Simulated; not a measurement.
**What each rung costs, and what it gives**

Saddle point of CH2ClF2 (charge -1), singlet ([CH₂F₂ ([F][CH2][F]) + Cl]⁻ → [CH₂ClF ([F][CH2][Cl]) + F]⁻; bonds formed: C2–Cl4; bonds broken: F1–C2), PBE0-D4/def2-TZVPD structure:

F1  (-0.390, -1.961, 0.113)
C2  (0.007, 0.082, -0.026)
F3  (-0.484, 0.180, -1.249)
Cl4  (0.601, 2.049, 0.341)
H5  (0.980, -0.364, 0.055)
H6  (-0.714, 0.014, 0.766)
(Å)

Barriers are electronic and count from the start structure reached by relaxing down the imaginary mode.

Program: an electronic-structure code. Basis: as named in each row. Cores are frozen in the correlated methods. B3LYP uses VWN-RPA correlation. Extrapolation: Hartree–Fock as exp(−7.88 √X), correlation as X^−2.97.

Times are rough, for one single point on 4 threads of a shared host (Arm Neoverse V1).

The estimate by CCSD(T) at an estimated basis limit (MP2 extrapolated from triple and quadruple zeta, plus CCSD(T) − MP2 in triple zeta) is 158.8 kJ/mol.

```csv
method,basis,time (s),barrier (kJ/mol),method less estimate
HF,STO-3G,under 1,572.8,414.0
SPW92,def2-SVP,under 1,148.5,-10.3
PBE-D4,STO-3G,under 1,325.1,166.3
PBE-D4,def2-SVP,under 1,147.2,-11.6
B3LYP-D4,6-31G,under 1,187.4,28.6
PBE0-D4,def2-SVP,under 1,176.3,17.5
SPW92,def2-TZVPPD,under 1,119.8,-39.0
CCSD(T),def2-SVP,1,190.0,31.2
PBE-D4,def2-TZVPPD,1,118.6,-40.2
BLYP-D4,def2-TZVPPD,2,114.1,-44.7
BHLYP-D4,def2-TZVPPD,2,170.0,11.2
PBE0-D4,def2-TZVPPD,2,149.7,-9.1
B3LYP-D4,def2-TZVPPD,2,140.4,-18.4
wB97M-V,def2-SVP,2,183.4,24.6
CAM-B3LYP-D4,def2-TZVPPD,2,154.3,-4.5
r2SCAN-D4,def2-TZVPPD,3,132.8,-26.0
RPA on PBE,def2-TZVPPD,3,148.2,-10.6
PBE-QIDH,def2-TZVPPD,3,163.9,5.1
r2SCAN0-D4,def2-TZVPPD,3,156.5,-2.3
B2PLYP,def2-TZVPPD,3,147.3,-11.5
wB97X-V,def2-TZVPPD,5,158.8,0.0
B97M-V,def2-TZVPPD,6,146.2,-12.6
wB97M-V,def2-TZVPPD,6,154.7,-4.1
MP2,def2-QZVPPD,8,156.4,-2.4
CCSD(T),def2-TZVPPD,66,158.5,-0.3
```

All methods are single points on the PBE0-D4 structures.

The T1 diagnostic stays at or below 0.018.

Labels in which every atom is bracketed show which atoms are joined, not bond orders.
